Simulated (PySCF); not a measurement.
Consider 1,2-butadiene, `C=C=CC` (C4H6). Atom numbers as in the mapped SMILES `[CH2:1]=[C:2]=[CH:3][CH3:4]`.

Energies: ωB97X-D3(BJ)/def2-TZVP (PySCF, density fitting, integration grid level 2) on PBE0-D3(BJ)/def2-SVP structures. Zero-point and thermal terms (298.15 K, 1 bar) come from unscaled PBE0-D3(BJ)/def2-SVP harmonic frequencies, with soft modes damped to free rotors in the entropy.

(1) Rank these of its sites by proton affinity, highest first.
A. C1 (alkene carbon)
B. C2 (alkene carbon)

(2) For C2 (alkene carbon), what are ΔE (electronic) and ΔG(298 K) of removing the proton again?

(3) Of those listed, which site of protonation is favoured in methanol (IEF-PCM), and by how much?

Results:

(1) B (844 kJ/mol), A (787 kJ/mol).

(2) ΔE = 870 and ΔG = 813 kJ/mol, beside ΔH = 844 kJ/mol. The protonated species is `[CH2+]/C=C\C`.

(3) C2 (alkene carbon), by 52 kJ/mol over C1 (alkene carbon); the gas phase favours the same one.

The PySCF run behind this (10 atoms in its input) needed 7.1 min (wall time) on one thread of Intel Xeon 6975P-C, with a peak memory of 0.68 GiB. The host was shared with other jobs, which can slow a run.
